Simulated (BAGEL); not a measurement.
**SO2 (sulfur dioxide): HF/6-31G(d) (density fitting with qzvpp-jkfit, spherical functions)**

What is the vertical ionisation energy of SO2 (sulfur dioxide) at HF/6-31G* (density fitting with qzvpp-jkfit, spherical functions)? 

The results are computed with BAGEL 1.2.2.

8 further runs of the same task are left out: 4 that didn't finish, 4 set aside as unsound or not needed.

### 1 Starting point

The species is SO2 (3 atoms), meant as a singlet with charge 0. As SMILES, `O=S=O`. The shape is that of a GFN2-xTB optimisation.

Bond lengths: O1–S2 1.434 Å, S2–O3 1.434 Å. Angles: O1–S2–O3 116.4°.

### 2 A single-point energy at HF/6-31G(d) (density fitting with qzvpp-jkfit, spherical functions)

Contents of input.json:

```json
{ "bagel" : [

{
  "title" : "molecule",
  "basis" : "6-31gs.json",
  "df_basis" : "qzvpp-jkfit",
  "angstrom" : true,
  "geometry" : [
    { "atom" : "O", "xyz" : [      -0.970250,       0.629650,      -0.459050 ] },
    { "atom" : "S", "xyz" : [       0.280030,       0.371410,       0.194090 ] },
    { "atom" : "O", "xyz" : [       0.690220,      -1.001060,       0.264960 ] }
  ]
},

{
  "title" : "hf"
},

{
  "title" : "print",
  "file" : "orbitals.molden",
  "orbitals" : true
}

]}
```

The basis set 6-31G* is read from a file made from the Basis Set Exchange's data (not shown).

Command:

```
BAGEL_NUM_THREADS=1 BAGEL input.json > input.out
```

The log of the run:

```text
* using 1 threads per process

  ===============================================================
  ===============================================================

  *** Geometry ***

  { "atom" : "O", "xyz" : [     -1.833507,      1.189866,     -0.867479 ] },
  { "atom" : "S", "xyz" : [      0.529180,      0.701863,      0.366777 ] },
  { "atom" : "O", "xyz" : [      1.304327,     -1.891729,      0.500702 ] },

  Number of auxiliary basis functions:      282

  Since a DF basis is specified, we compute 2- and 3-index integrals:
    o Being stored without compression. Storage requirement is 0.005 GB

  Number of basis functions:       46
  Number of electrons      :       32

    * METHOD: MOLECULE                             0.06

  *** RHF ***

  === Nuclear Repulsion ===
   108.3565788854

      * DIIS with orbital gradients will be used.

  === RHF iteration (6-31gs.json) ===
      0       -546.88721378          0.04080955           0.01
      1       -546.99184095          0.03313364           0.01
      2       -547.16352785          0.00159777           0.01
      3       -547.16449501          0.00043873           0.01
      4       -547.16457944          0.00013970           0.01
      5       -547.16459107          0.00003303           0.01
      6       -547.16459159          0.00001426           0.01
      7       -547.16459163          0.00000555           0.01
      8       -547.16459163          0.00000132           0.01
      9       -547.16459163          0.00000046           0.01
     10       -547.16459163          0.00000018           0.01
     11       -547.16459163          0.00000006           0.01
     12       -547.16459163          0.00000002           0.01
     13       -547.16459163          0.00000001           0.01
    * SCF iteration converged.

    * Permanent dipole moment:
           (   -0.532559,    -0.706770,    -0.369166) a.u.

    * METHOD: HF                                   0.20

    * METHOD: PRINT                                0.00

  ===============================================================
```

It took 0.42 s on 1 thread of Arm Neoverse V2, shared host.

### 3 The doublet cation at the same level

Contents of input.json:

```json
{ "bagel" : [

{
  "title" : "molecule",
  "basis" : "6-31gs.json",
  "df_basis" : "qzvpp-jkfit",
  "angstrom" : "true",
  "geometry" : [
    { "atom" : "O", "xyz" : [   -0.970250,    0.629650,   -0.459050 ] },
    { "atom" : "S", "xyz" : [    0.280030,    0.371410,    0.194090 ] },
    { "atom" : "O", "xyz" : [    0.690220,   -1.001060,    0.264960 ] }
  ]
},
{ "title" : "uhf", "charge" : 1, "nopen" : 1 },
{ "title" : "print", "file" : "orbitals.molden", "orbitals" : "true" }

]}
```

The basis set 6-31G* is read from a file made from the Basis Set Exchange's data (not shown).

Command:

```
BAGEL_NUM_THREADS=1 BAGEL input.json > input.out
```

The log of the run:

```text
* using 1 threads per process

  ===============================================================
  ===============================================================

  *** Geometry ***

  { "atom" : "O", "xyz" : [     -1.833507,      1.189866,     -0.867479 ] },
  { "atom" : "S", "xyz" : [      0.529180,      0.701863,      0.366777 ] },
  { "atom" : "O", "xyz" : [      1.304327,     -1.891729,      0.500702 ] },

  Number of auxiliary basis functions:      282

  Since a DF basis is specified, we compute 2- and 3-index integrals:
    o Being stored without compression. Storage requirement is 0.005 GB

  Number of basis functions:       46
  Number of electrons      :       32

    * METHOD: MOLECULE                             0.06

  *** Open-shell HF ***

  === Nuclear Repulsion ===
   108.3565788854

      * DIIS with orbital gradients will be used.

  === UHF iteration (6-31gs.json) ===
      0       -546.39469451          0.08413996           0.02
      1       -546.47498700          0.07741570           0.02
      2       -546.53765825          0.06691573           0.02
      3       -546.71797117          0.00246122           0.02
      4       -546.72043718          0.00147556           0.02
      5       -546.72168674          0.00107250           0.02
      6       -546.72271987          0.00052276           0.02
      7       -546.72298903          0.00016861           0.02
      8       -546.72301385          0.00012295           0.02
      9       -546.72302068          0.00005424           0.02
     10       -546.72302700          0.00001838           0.02
     11       -546.72302905          0.00001679           0.02
     12       -546.72302990          0.00001824           0.02
     13       -546.72302971          0.00001777           0.02
     14       -546.72302886          0.00001190           0.02
     15       -546.72302947          0.00001210           0.02
     16       -546.72303003          0.00000657           0.02
     17       -546.72303068          0.00000504           0.02
     18       -546.72303112          0.00000388           0.02
     19       -546.72303126          0.00000244           0.02
     20       -546.72303127          0.00000170           0.02
     21       -546.72303127          0.00000126           0.02
     22       -546.72303127          0.00000119           0.02
     23       -546.72303126          0.00000122           0.02
     24       -546.72303126          0.00000120           0.02
     25       -546.72303127          0.00000133           0.02
     26       -546.72303126          0.00000079           0.02
     27       -546.72303126          0.00000048           0.02
     28       -546.72303127          0.00000055           0.02
     29       -546.72303126          0.00000019           0.02
     30       -546.72303126          0.00000015           0.02
     31       -546.72303127          0.00000013           0.02
     32       -546.72303127          0.00000010           0.02
     33       -546.72303127          0.00000004           0.02
     34       -546.72303127          0.00000002           0.02
     35       -546.72303127          0.00000001           0.02
     36       -546.72303127          0.00000001           0.02
    * SCF iteration converged.

    * S^2 (UHF) is 0.8238

    * Permanent dipole moment:
           (   -0.499564,    -0.663065,    -0.346304) a.u.

    * METHOD: UHF                                  0.85

    * METHOD: PRINT                                0.00

  ===============================================================
```

It took 1.1 s on 1 thread of Arm Neoverse V2, shared host.

### 4 Outcome

Level: HF/6-31G* (density fitting with qzvpp-jkfit, spherical functions).

```
                                          quantity          value
                         singlet SO2: total energy  -547.16459 Eh
                        singlet SO2: dipole moment         2.44 D
                          singlet SO2: HOMO energy      -13.38 eV
                          singlet SO2: LUMO energy        0.49 eV
                        singlet SO2: HOMO–LUMO gap       13.87 eV
                      doublet cation: total energy  -546.72303 Eh
                              doublet cation: ⟨S²⟩          0.824
vertical ionisation energy (to the doublet cation)      12.015 eV
```

What this shows: Removing an electron at fixed nuclei costs 12.02 eV (1159 kJ/mol). −ε(HOMO) before ionisation, 13.38 eV, is 1.36 eV above this ionisation energy.
